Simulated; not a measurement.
# Relaxing curium (dhcp)

All numbers below come from DFT, PBEsol, plane waves (420 eV) with PAW, scalar-relativistic. The PAW files were generated under PBE, with cores re-solved for the functional.

k-point mesh 10×10×3, Fermi-Dirac smearing 0.05 eV, starting moments 7.00 ×4 μB. The volume is held at 103.0 % of the element's usual volume; shape and atoms relax.

Starting structure:

```
Cm
1.0
     3.52228    0.00000    0.00000
    -1.76114    3.05038    0.00000
     0.00000    0.00000   11.50377
Cm
4
Direct
  0.00000 0.00000 0.00000
  0.00000 0.00000 0.50000
  0.33333 0.66667 0.25000
  0.66667 0.33333 0.75000
```

Question: What cell and pressure does it end with?

Answer: P6_3/mmc (spin ignored) with a = 3.534 Å, c = 11.425 Å (c/a = 3.233), at -3.6 GPa.

Question: How much energy does the relaxation gain?

Answer: 0.4 meV per atom.

Path of the relaxation (the plane waves are chosen anew near the end, which can shift the energy a little):

```tsv
step	E − E(final) (meV/atom)	V (Å³/atom)	P (GPa)	max force (eV/Å)
0	0.45	30.900	-3.62	0.000
1	0.01	30.900	-3.62	0.000
2	0.00	30.900	-3.62	0.000
3	0.00	30.900	-3.62	0.000
```

Question: Which magnetic state does it end in?

Answer: ferromagnetic, net 6.97 μB per atom; moments 6.81 ×2, 6.79 ×2 μB.

Open f shells have many self-consistent states, so the state found may not be the lowest.

Time and hardware: the PBEsol relaxation behind this (4 atoms in its input) took 24 s of wall time on 4 threads (processor not recorded). The program was a development build.
